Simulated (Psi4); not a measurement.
# U-wB97M-V/aug-cc-pVDZ run of CH3BCl (SMILES C[B]Cl)

What is the vertical doublet–quartet gap of CH3BCl at U-wB97M-V/aug-cc-pVDZ? 

The results are computed with Psi4 1.11.

1 further run of the same task is left out (set aside as unsound or not needed).

## 1. The molecule

CH3BCl: 6 atoms, total charge 0, spin state doublet. As SMILES, `C[B]Cl`. Geometry: relaxed at PBE0-D4/def2-TZVP.

Bond lengths: C1–B2 1.544 Å, B2–Cl3 1.727 Å, C1–H4 1.099 Å, C1–H5 1.095 Å, C1–H6 1.091 Å. Angles: C1–B2–Cl3 126.1°, B2–C1–H4 106.5°, B2–C1–H5 113.2°, B2–C1–H6 113.0°, H4–C1–H5 107.2°, H4–C1–H6 106.6°, H5–C1–H6 109.9°.

## 2. The energy at U-wB97M-V/aug-cc-pVDZ

The input, ch3bcl.xyz:

```xyz
6
CH3BCl
C     -0.289900     0.325200    -0.312400
B      0.195300    -1.059500     0.167700
Cl     1.467800    -1.355700     1.297800
H     -1.073500     0.641700     0.390700
H      0.494200     1.088800    -0.289700
H     -0.752000     0.295400    -1.300400
```

The input, ch3bcl_ase.py:

```python
import numpy as np
from ase.calculators.psi4 import Psi4
from ase.io import read

a = read('ch3bcl.xyz')
calc = Psi4(atoms=a, method='wb97m-v', basis='aug-cc-pVDZ', memory='1600MB', num_threads=1, charge=0, multiplicity=2, label='calc', reference='uks')
calc.psi4.set_options({'puream': True, 'e_convergence': 1e-09, 'd_convergence': 1e-08, 'scf_type': 'pk', 'dft_radial_points': 99, 'dft_spherical_points': 590, 'maxiter': 200})
a.calc = calc

print(f'energy: {a.get_potential_energy():.6f} eV')
```

The run is started by

```
$ python ch3bcl_ase.py
```

calc.dat:

```text
[...]
  Running in c1 symmetry.
[...]
  Nuclear repulsion =   76.029351716677795
[...]
  Multiplicity = 2
[...]
  Nalpha       = 16
  Nbeta        = 15
[...]
    Number of basis functions: 100
[...]
   @UKS iter   1:  -524.70485749938086   -3.81487e-01   5.68094e-03 ADIIS/DIIS
[...]
   @UKS iter  14:  -524.87530015876473   -1.71667e-11   7.47677e-09 DIIS
[...]
   @S^2 Observed:                7.517625311E-01
[...]
    Orbital Energies [Eh]
    ---------------------
    Alpha Occupied:
       1A   -101.898379     2A    -10.353907     3A     -9.664913
       4A     -7.366879     5A     -7.362441     6A     -7.361305
       7A     -6.981462     8A     -0.979253     9A     -0.841853
      10A     -0.596682    11A     -0.532659    12A     -0.525045
      13A     -0.498178    14A     -0.454375    15A     -0.444633
      16A     -0.278013
    Alpha Virtual:
      17A      0.018067    18A      0.020861    19A      0.034380
      20A      0.036247    21A      0.037580    22A      0.061879
      23A      0.070255    24A      0.079867    25A      0.112522
[...]
  @UKS Final Energy:  -524.87530015876473
   => Energetics <=
    Nuclear Repulsion Energy =             76.0293517166777946
    One-Electron Energy =                -871.7431978057119295
    Two-Electron Energy =                 299.7883845264269098
    DFT Exchange-Correlation Energy =     -29.0766468758240606
    Empirical Dispersion Energy =           0.0000000000000000
    VV10 Nonlocal Energy =                  0.1268082796665956
    Total Energy =                       -524.8753001587647304
[...]
 Multipole Moments:
 ------------------------------------------------------------------------------------
     Multipole            Electronic (a.u.)      Nuclear  (a.u.)        Total (a.u.)
 ------------------------------------------------------------------------------------
 L = 1.  Multiply by 2.5417464519 to convert [e a0] to [Debye]
 Dipole X            :          3.3410271           -3.5303973           -0.1893703
 Dipole Y            :         -4.4789634            4.9722252            0.4932618
 Dipole Z            :          2.9705131           -3.1260542           -0.1555410
 Magnitude           :                                                    0.5507824
[...]
```

On the terminal:

```text
energy: -14282.584407 eV
```

Wall time 1.7 min (1 thread of Intel Xeon 6975P-C (Granite Rapids), shared host); peak memory 0.96 GiB.

## 3. The quartet

The input, ch3bcl.py:

```python
import psi4

psi4.set_memory(1600000000)
psi4.set_num_threads(1)
psi4.set_output_file('ch3bcl.out', False)

geom = psi4.geometry("""
0 4
C     -0.289900     0.325200    -0.312400
B      0.195300    -1.059500     0.167700
Cl     1.467800    -1.355700     1.297800
H     -1.073500     0.641700     0.390700
H      0.494200     1.088800    -0.289700
H     -0.752000     0.295400    -1.300400
symmetry c1
""")

psi4.set_options({
    'reference': 'uks',
    'puream': True,
    'e_convergence': 1e-09,
    'd_convergence': 1e-08,
    'scf_type': 'pk',
    'dft_radial_points': 99,
    'dft_spherical_points': 590,
    'maxiter': 200,
})

E, wfn = psi4.energy('wb97m-v/aug-cc-pVDZ', return_wfn=True)
print(f'wb97m-v/aug-cc-pVDZ energy: {E:.10f} Eh')
```

The run is started by

```
$ python ch3bcl.py
```

ch3bcl.out:

```text
[...]
  Running in c1 symmetry.
[...]
  Nuclear repulsion =   76.029351716677795
[...]
  Multiplicity = 4
[...]
  Nalpha       = 17
  Nbeta        = 14
[...]
    Number of basis functions: 100
[...]
   @UKS iter   1:  -524.36637103688406   -4.30004e-02   6.68012e-03 DIIS/ADIIS
[...]
   @UKS iter  21:  -524.63722863099849   -7.50333e-12   4.78112e-09 DIIS
[...]
   @S^2 Observed:                3.754372291E+00
[...]
    Orbital Energies [Eh]
    ---------------------
    Alpha Occupied:
       1A   -101.978305     2A    -10.380833     3A     -9.740060
       4A     -7.450440     5A     -7.437679     6A     -7.433564
       7A     -6.913197     8A     -1.036801     9A     -0.854167
      10A     -0.631331    11A     -0.551736    12A     -0.539149
      13A     -0.527786    14A     -0.502238    15A     -0.495864
      16A     -0.265964    17A     -0.201281
    Alpha Virtual:
      18A      0.017549    19A      0.031376    20A      0.034477
      21A      0.037943    22A      0.059628    23A      0.068221
      24A      0.082811    25A      0.109010    26A      0.125512
[...]
  @UKS Final Energy:  -524.63722863099849
   => Energetics <=
    Nuclear Repulsion Energy =             76.0293517166777946
    One-Electron Energy =                -870.6032130880869317
    Two-Electron Energy =                 298.8587429066025720
    DFT Exchange-Correlation Energy =     -29.0486653277145095
    Empirical Dispersion Energy =           0.0000000000000000
    VV10 Nonlocal Energy =                  0.1265551615226241
    Total Energy =                       -524.6372286309984929
[...]
 Multipole Moments:
 ------------------------------------------------------------------------------------
     Multipole            Electronic (a.u.)      Nuclear  (a.u.)        Total (a.u.)
 ------------------------------------------------------------------------------------
 L = 1.  Multiply by 2.5417464519 to convert [e a0] to [Debye]
 Dipole X            :          3.8334566           -3.5303973            0.3030592
 Dipole Y            :         -4.4129010            4.9722252            0.5593242
 Dipole Z            :          3.4406827           -3.1260542            0.3146285
 Magnitude           :                                                    0.7097039
[...]
```

Standard output:

```text
wb97m-v/aug-cc-pVDZ energy: -524.6372286310 Eh
```

Run time: 2.4 min. Hardware: 1 thread of Intel Xeon 6975P-C (Granite Rapids), shared host; peak memory 0.92 GiB.

## 4. Results

At U-wB97M-V/aug-cc-pVDZ:

```
                                        quantity          value
                           doublet: total energy  -524.87530 Eh
                          doublet: dipole moment         1.40 D
     doublet: HOMO energy (highest over α and β)       -7.57 eV
      doublet: LUMO energy (lowest over α and β)       -0.21 eV
                                   doublet: ⟨S²⟩          0.752
                           quartet: total energy  -524.63723 Eh
                          quartet: dipole moment         1.80 D
     quartet: HOMO energy (highest over α and β)       -5.48 eV
                                   quartet: ⟨S²⟩          3.754
vertical energy of the quartet above the doublet       6.478 eV
```

In words: At this shape the quartet lies 6.48 eV (625 kJ/mol) above the doublet.
